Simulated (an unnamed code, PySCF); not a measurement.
Stretching the C1–H3 bond in C2H6 (SMILES CC) (multiplicity 1 held, fragments rigid). Energies count from the point at 1.092 Å.
Geometry at that point (charge 0, multiplicity 1):
```xyz
8

C     -0.7587     0.0812    -0.0131
C      0.7587    -0.0812     0.0131
H     -1.2187    -0.6010    -0.7308
H     -1.0444     1.0969    -0.2942
H     -1.1970    -0.1254     0.9654
H      1.0444    -1.0969     0.2942
H      1.2187     0.6010     0.7308
H      1.1970     0.1254    -0.9654
```

R- and RO- levels are restricted; in cc, def2 and unpolarised 6-31G sets they are followed outwards from rest. U- levels take the lowest unrestricted solution at each point, which mixes spins at long bonds. Curves can end on different states.

Rows in 3-21G, 6-31G* carry no dispersion term and start afresh at each structure (6-31G* with six Cartesian d functions).

Codes used: the unnamed code with Gaussian orbitals; PySCF for 3-21G rows, 6-31G* rows. Values without a source in brackets are computed.

Problem. One of these levels gives 200.46 kcal/mol for the energy at R = 3.494 Å. Name it.
(A) R-HF/cc-pVTZ
(B) R-HF/3-21G
(C) R-BP86/6-31G*
(D) U-PBE/cc-pVTZ

Solution. B, R-HF/3-21G. The others give 181.88 (R-HF/cc-pVTZ), 111.42 (U-PBE/cc-pVTZ), 137.79 (R-BP86/6-31G*)

Doubts at one or more of the structures used: a restricted determinant that unrestricted orbitals would lower (R-HF/3-21G, R-HF/cc-pVTZ, R-BP86/6-31G*); a spin-contaminated determinant (U-PBE/cc-pVTZ).
